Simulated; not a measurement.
Input file:

```yaml
crystal:
  periodic: [false, false, false]
  atoms:
    - {symbol: Si, position_ang: [0.032027, 0.067940, 0.357520]}
    - {symbol: O, position_ang: [-0.017973, 0.017940, 0.057520]}
    - {symbol: Si, position_ang: [0.029991, -0.066316, -1.651080]}
    - {symbol: H, position_ang: [-0.072786, 1.383384, -1.891169]}
basis:
  gaussian: {orbitals: cc-pVDZ, fitting: {mean_field: def2-universal-jkfit}}
magnetization: {spin_polarized: false, initial_magnetization: 1}
correlation: {method: mp2, electrons: valence}
accuracy: high
```

```sh
$ dft run in.yaml --threads 1 --pin off --events-out ev --progress --plain --max-ram 2393MiB
```

Problem. One thing in this input was set wrong on purpose, beside settings that are merely unusual. What is the gravest fault, and what does the program do?

Solution. Atoms on top of each other. How the run ends: converged.
```
351 factors; integrals over basis functions are off by at most 3.6e-1 eV
mean field evaluation 1: about -16582.4640 eV, gradient 6.1e1 eV
mean field evaluation 2: about -16579.7696 eV, gradient 5.1e1 eV
mean field evaluation 4: about -16590.1441 eV, gradient 7.7e0 eV
mean field evaluation 8: about -16590.6563 eV, gradient 3.1e-1 eV
mean field evaluation 16: about -16590.2404 eV, gradient 2.2e0 eV
mean field evaluation 32: about -16590.4530 eV, gradient 2.2e-6 eV
mean field evaluation 64: about -16590.4257 eV, gradient 1.3e0 eV
mean field -16590.65749300 eV, -609.6954173162 hartree, gradient 1.9e-8 eV, S^2 0.750000; 8 other end points of the search recorded, 0 dependent functions left out
unrestricted determinant -16592.53138118 eV, -609.7642814366 hartree, S^2 1.7328
11 core orbitals not correlated: weight in the atoms' cores, before any rotation towards them, 0.865 or more for the frozen orbitals, at most 0.128 for the correlated occupied ones
reference -16590.65749300 eV, -609.6954173162 hartree; 8, 7 occupied and 36, 37 virtual orbitals, 351 factors
second order -6.74405446 eV of doubles, -0.07639885 eV of singles
Total energy: -16597.47794630 eV, -609.9460643519 hartree
```

The MP2/cc-pVDZ run behind this (4 atoms in its input) took 2.7 s on one thread of Arm Neoverse V1. The host was shared with other jobs. The program was a development build.
